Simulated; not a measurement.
# Molecular dynamics of BH$_{3}$O

Input file:

```yaml
crystal:
  periodic: [false, false, false]
  atoms:
    - { symbol: B, position_ang: [-0.041918, -0.069307, -0.07722] }
    - { symbol: H, position_ang: [0.134095, -0.14947, 1.121024] }
    - { symbol: O, position_ang: [0.946854, -0.369696, -0.944201] }
    - { symbol: H, position_ang: [1.765683, -0.641154, -0.510021] }
    - { symbol: H, position_ang: [-1.093214, 0.277727, -0.559481] }
basis:
  gaussian: { orbitals: def2-SVP }
hamiltonian:
  xc: r2scan
md:
  timestep: 0.5
  n_steps: 500
  ensemble: nvt_nose_hoover
  temperature: 500.0
  initial_velocities: maxwell_boltzmann
  seed: 253712
  nose_hoover: { tau: 50.0, chain_length: 5 }
  masses: [{ species: H, mass: 10.0 }]
```

Launched with:

```bash
$ dft run input.yaml --threads 1 --pin off --max-ram 2048MiB --backend cpu --events-out ev --progress --plain --runs-dir out
```

It starts from a relaxed structure.

Output, in part (step lines, the closing report, with atoms numbered from 0):

```
md step     0: t =     0.00 fs  T =   500.0 K  F+E_penalty+E_count = -2769.21641987 eV  E_kin = 0.193890 eV  conserved = -2769.02252987 eV  (22 SCF iters)
md step     1: t =     0.50 fs  T =   497.0 K  F+E_penalty+E_count = -2769.21525748 eV  E_kin = 0.192733 eV  conserved = -2769.02252500 eV  (27 SCF iters)
md step     2: t =     1.00 fs  T =   488.3 K  F+E_penalty+E_count = -2769.21187468 eV  E_kin = 0.189362 eV  conserved = -2769.02251281 eV  (27 SCF iters)
md step     3: t =     1.50 fs  T =   474.4 K  F+E_penalty+E_count = -2769.20646207 eV  E_kin = 0.183969 eV  conserved = -2769.02249448 eV  (27 SCF iters)
md step     4: t =     2.00 fs  T =   456.0 K  F+E_penalty+E_count = -2769.19930880 eV  E_kin = 0.176842 eV  conserved = -2769.02247144 eV  (27 SCF iters)
md step     5: t =     2.50 fs  T =   434.1 K  F+E_penalty+E_count = -2769.19078003 eV  E_kin = 0.168345 eV  conserved = -2769.02244524 eV  (27 SCF iters)
md step     6: t =     3.00 fs  T =   409.8 K  F+E_penalty+E_count = -2769.18129250 eV  E_kin = 0.158896 eV  conserved = -2769.02241743 eV  (27 SCF iters)
md step     7: t =     3.50 fs  T =   384.1 K  F+E_penalty+E_count = -2769.17128965 eV  E_kin = 0.148936 eV  conserved = -2769.02238951 eV  (27 SCF iters)
[... lines left out ...]
md step   497: t =   248.50 fs  T =   368.0 K  F+E_penalty+E_count = -2769.01357973 eV  E_kin = 0.142707 eV  conserved = -2769.02249299 eV  (27 SCF iters)
md step   498: t =   249.00 fs  T =   373.2 K  F+E_penalty+E_count = -2769.01654587 eV  E_kin = 0.144737 eV  conserved = -2769.02249173 eV  (27 SCF iters)
md step   499: t =   249.50 fs  T =   369.9 K  F+E_penalty+E_count = -2769.01618815 eV  E_kin = 0.143450 eV  conserved = -2769.02247529 eV  (27 SCF iters)
md step   500: t =   250.00 fs  T =   358.9 K  F+E_penalty+E_count = -2769.01279900 eV  E_kin = 0.139157 eV  conserved = -2769.02244549 eV  (23 SCF iters)
Total energy: -2769.01280667 eV, -101.7593437409 hartree
Atom 0 at    -0.038193    -0.045601    -0.044847 Å, force     0.634750    -0.789749    -0.527442 eV/Å
Atom 1 at    -0.024955    -0.136659     1.160915 Å, force     0.553405     0.088207     0.130563 eV/Å
Atom 2 at     0.968382    -0.434932    -0.900686 Å, force    -1.269776     0.846629    -0.006465 eV/Å
Atom 3 at     1.891547    -0.601726    -0.690530 Å, force    -0.197698    -0.118917     0.729222 eV/Å
Atom 4 at    -1.098497     0.304234    -0.523478 Å, force     0.279319    -0.026169    -0.325877 eV/Å
Dipole moment:     0.373783    -0.051714     0.088696 e Å
```

The steps, from the saved trajectory:

| time (fs) | T (K) | potential energy less start (eV) | conserved less start (meV/atom) |
| --- | --- | --- | --- |
| 0 | 500 | 0.000 | 0.00 |
| 8 | 247 | 0.099 | 0.05 |
| 16 | 187 | 0.124 | 0.03 |
| 24 | 203 | 0.122 | 0.02 |
| 32 | 126 | 0.158 | 0.05 |
| 40 | 343 | 0.088 | 0.02 |
| 48 | 374 | 0.096 | 0.03 |
| 56 | 402 | 0.119 | 0.06 |
| 64 | 608 | 0.077 | 0.01 |
| 72 | 337 | 0.211 | 0.06 |
| 80 | 238 | 0.272 | 0.08 |
| 88 | 500 | 0.186 | 0.01 |
| 96 | 419 | 0.233 | 0.07 |
| 104 | 590 | 0.184 | 0.10 |
| 112 | 892 | 0.075 | 0.02 |
| 120 | 603 | 0.188 | 0.08 |
| 128 | 344 | 0.286 | 0.08 |
| 136 | 276 | 0.312 | 0.05 |
| 144 | 325 | 0.297 | 0.10 |
| 152 | 759 | 0.135 | 0.03 |
| 160 | 624 | 0.191 | 0.08 |
| 168 | 545 | 0.221 | 0.12 |
| 176 | 711 | 0.152 | 0.03 |
| 184 | 521 | 0.220 | 0.06 |
| 192 | 250 | 0.319 | 0.12 |
| 200 | 393 | 0.260 | 0.06 |
| 208 | 619 | 0.170 | 0.05 |
| 216 | 708 | 0.128 | 0.04 |
| 224 | 735 | 0.105 | 0.02 |
| 232 | 451 | 0.196 | 0.07 |
| 240 | 263 | 0.252 | 0.05 |
| 248 | 354 | 0.209 | 0.01 |

The run went to its last step. The conserved energy stayed within 0.15 meV per atom of its start (net change 0.017 meV per atom), so the integration is sound. A run of 0.25 ps of so small a system gives no equilibrium averages.

The same pairs are bonded in the first frame and the last. Pairs count as bonded within 1.25 times the sum of covalent radii (0.12 Å more for H–H).

Last frame:

```xyz
5
Properties=species:S:1:pos:R:3
B -0.038 -0.046 -0.045
H -0.025 -0.137 1.161
O 0.968 -0.435 -0.901
H 1.891 -0.602 -0.691
H -1.099 0.304 -0.523
```

The run took 5.7 min on 1 thread of AMD EPYC 7R43 64-Core Processor (Zen 3), on a shared host, peak memory 0.11 GiB.
